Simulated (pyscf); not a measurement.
**Addition of H₂ to two oxo ligands: O=Ru(=O)(=O)=O + H₂ → O=Ru(=O)(OH)–OH [singlet]**

Gas phase, singlet surface, charge 0. Bonds broken: H6–H7. Bonds formed: O4–H6, O5–H7. Optimised with ωB97X-D3(BJ)/def2-SVP in PySCF.

Transition state (Å):

```xyz
7

O     -0.6824    -0.2080     1.9566
Ru    -0.9157    -0.5297     0.3508
O     -1.6188    -1.9819    -0.0139
O     -1.7382     0.7436    -0.4058
O      0.5221    -0.3196    -0.5212
H     -0.6278     1.2864    -1.4224
H      0.1528     0.9179    -1.4604
```

One imaginary mode, 1012i cm⁻¹; descent along it reached the two sides named, in the forms told below.

```tsv
bond	change	reactant side (Å)	saddle	product side
H6–H7	breaks	0.761	0.864	1.959
O4–H6	forms	2.7	1.600	0.971
O5–H7	forms	2.6	1.597	0.971
```

Electronic energies relative to the separated reactants (kcal/mol):

```tsv
level	barrier	reaction energy	reverse barrier
ωB97X-D3(BJ)/def2-TZVP	13.3	-71.5	84.8
PBE/def2-TZVP	10.0	-38.2	48.2
r²SCAN/def2-TZVP	11.8	-43.3	55.2
B3LYP-D3(BJ)/def2-TZVP	11.3	-58.3	69.6
PBE0-D3(BJ)/def2-TZVP	10.6	-62.9	73.5
M06-2X/def2-TZVP	12.7	-81.8	94.5
ωB97M-D3(BJ)/def2-TZVP	12.6	-74.5	87.1
```

With ωB97M-D3(BJ)/def2-TZVP energies and thermal terms (ideal gas, 1 atm, RRHO with modes under 100 cm⁻¹ raised to 100, one conformer, R ln 2 for chiral ones without a mode under 150 cm⁻¹), in kcal/mol:

| T (K) | ΔH‡ | ΔG‡ | ΔH | ΔG |
|---|---|---|---|---|
| 298 | 13.0 | 20.9 | -68.2 | -61.7 |
| 600 | 12.3 | 29.2 | -68.5 | -55.0 |
| 900 | 12.2 | 37.7 | -68.4 | -48.2 |
| 1200 | 12.5 | 46.2 | -68.1 | -41.5 |

On the product side the descent ends in a point that may be a rotor saddle (no frequency run), 3.7 kcal/mol over the lowest minimum found and 81.1 kcal/mol under the saddle at ωB97X-D3(BJ)/def2-TZVP. The product is a d² Ru(VI) complex whose triplet may lie lower; all energies here are for the singlet only. This is the saddle that the search found; another between the same sides may lie lower. Elements past Kr carry the def2 core potentials, without spin-orbit coupling.
